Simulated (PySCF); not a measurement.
Order these species by their calculated properties.

Species are written as SMILES; each is one conformer at its optimised geometry, gas phase, non-relativistic unless stated. Electronic properties by PySCF.

The conformers computed, where there is a choice (atom-mapped SMILES and torsion angles):
- `[CH3:1][CH:2]([CH3:3])[CH2:4][OH:5]`: C1–C2–C4–O5 62°, H–O5–C4–C2 58°
- `[N:1]#[C:2][SiH2:3][C:4]1=[CH:5][CH2:6][O:7][C:8]1=[O:9]`: C2–Si3–C4–C5 0°
- `[N:1]#[C:2]/[CH:3]=[CH:4]\[C:5](=[O:6])[SiH2:7][CH:8]=[O:9]`: C3–C4–C5–O6 -38°, C4–C5–Si7–C8 64°, C5–Si7–C8–O9 -60°
- `[CH2:1]=[CH:2]/[C:3](=[CH:4]\[SiH3:5])[C:6](=[O:7])[F:8]`: C1–C2–C3–C4 176°, C2–C3–C6–O7 2°
- `[CH:1]#[C:2][C@:3]([F:4])([CH:5]=[CH2:6])[SiH2:7][OH:8]`: C2–C3–C5–C6 133°, C2–C3–Si7–O8 -175°, H–O8–Si7–C3 40°
- `[CH:1]#[C:2]/[CH:3]=[C:4](/[C:5]#[N:6])[O:7][SiH2:8][OH:9]`: C3–C4–O7–Si8 0°, C4–O7–Si8–O9 179°, H–O9–Si8–O7 180°
- `[N:1]#[C:2][Si@H:3]1[CH:4]=[C:5]([O:6][CH:7]=[O:8])[CH2:9]1`: C4–C5–O6–C7 -3°, C5–O6–C7–O8 -1°
- `[CH:1]#[C:2][C@@H:3]([C:4]#[N:5])[C:6](=[O:7])[O:8][SiH3:9]`: C2–C3–C6–O7 112°, C3–C6–O8–Si9 -179°
- `[CH:1]#[C:2][Si@H:3]([OH:4])[c:5]1[cH:6][cH:7][n:8][o:9]1`: C2–Si3–C5–C6 -67°, H–O4–Si3–C2 -75°
- `[CH3:1][CH2:2][O:3][CH2:4][CH3:5]`: C1–C2–O3–C4 180°, C2–O3–C4–C5 180°

The conformers of `N#C[C@H]1CC(=O)[SiH2]C1=O` and `C#C[Si@@H]1OCC[C@@H]1F` aren't listed.

Task: Rank by smallest rotational constant, lowest first (GFN2-xTB).
A. `C=C/C(=C\[SiH3])C(=O)F`
B. `CC(C)CO`
C. `CC#CC(F)F`
D. `N#C/C=C\C(=O)[SiH2]C=O`
E. `N#C[SiH2]C1=CCOC1=O`
F. `c1cc(C#[O+])ccc1`

Result: D (0.639 GHz), E (0.692 GHz), A (0.782 GHz), F (1.201 GHz), C (1.510 GHz), B (2.682 GHz).

Task: Rank by electronic spatial extent ⟨r²⟩ about the centre of nuclear charge, lowest first (CAM-B3LYP/def2-SVPD at GFN2-xTB geometries).
A. `c1cccc(c1)C#[O+]`
B. `CC(C)CO`
C. `C#C[C@](F)(C=C)[SiH2]O`
D. `O=C1OCC=C1[SiH2]C#N`

Result: B (516 bohr²), A (895 bohr²), C (1155 bohr²), D (1527 bohr²).

Task: By how much do the two ends of that ranking differ?

Result: By 1011 bohr², between `N#C[SiH2]C1=CCOC1=O` and `CC(C)CO`.

Task: Rank by dipole moment, highest first (CAM-B3LYP/def2-SVPD at GFN2-xTB geometries).
A. `CC#CC(F)F`
B. `C#C[C@](F)(C=C)[SiH2]O`
C. `O=C[SiH2]C(/C=C\C#N)=O`
D. `C#C/C=C(/C#N)O[SiH2]O`
E. `CC(C)CO`
F. `N#C[Si@H]1C=C(OC=O)C1`

Result: D (5.65 D), C (4.65 D), F (4.03 D), A (3.26 D), E (1.77 D), B (0.88 D).

Task: Rank by lowest triplet excitation (Tamm–Dancoff), highest first (TDA CAM-B3LYP/def2-SVPD at GFN2-xTB geometries).
A. `C#C[C@@H](C#N)C(=O)O[SiH3]`
B. `CC#CC(F)F`
C. `[O+]#CC1=CC=CC=C1`
D. `C#C[C@](F)(C=C)[SiH2]O`

Result: B (5.30 eV), A (5.17 eV), D (4.39 eV), C (3.13 eV).

Task: Rank by HOMO energy, highest first (CAM-B3LYP/def2-SVPD at GFN2-xTB geometries).
A. `C#C/C=C(/C#N)O[SiH2]O`
B. `C#C[Si@H](O)c1ccno1`
C. `N#C[C@H]1CC(=O)[SiH2]C1=O`
D. `CC#CC(F)F`
E. `CC(C)CO`
F. `N#C/C=C\C(=O)[SiH2]C=O`
G. `C#C[C@@H](C#N)C(=O)O[SiH3]`

Result: A (-8.50 eV), C (-8.67 eV), F (-8.82 eV), B (-9.13 eV), E (-9.29 eV), D (-9.67 eV), G (-9.95 eV).

Task: Rank by static isotropic polarisability, highest first (CAM-B3LYP/def2-SVPD at GFN2-xTB geometries).
A. `CC#CC(F)F`
B. `CCOCC`
C. `[O+]#CC1=CC=CC=C1`
D. `c1(ccno1)[Si@@H](O)C#C`
E. `C(CO)(C)C`
F. `N#C/C=C\C(=O)[SiH2]C=O`
G. `C#C[C@](F)(C=C)[SiH2]O`
H. `O1CC[C@@H]([Si@@H]1C#C)F`

Result: F (97.6 au), D (89.8 au), G (87.5 au), H (81.3 au), C (77.0 au), B (57.1 au), E (55.5 au), A (50.0 au).

Wall-clock times: TDDFT CAM-B3LYP/def2-SVPD (13 runs, 10 to 15 atoms), 20 s to 3.6 min each; TDDFT B3LYP/def2-SVPD (15 atoms), 80 s. They ran on one thread of various AMD EPYC, Arm Neoverse and Intel Xeon processors (where recorded). Each time covers all that its run computed. Some hosts were shared with other jobs, which can slow a run.
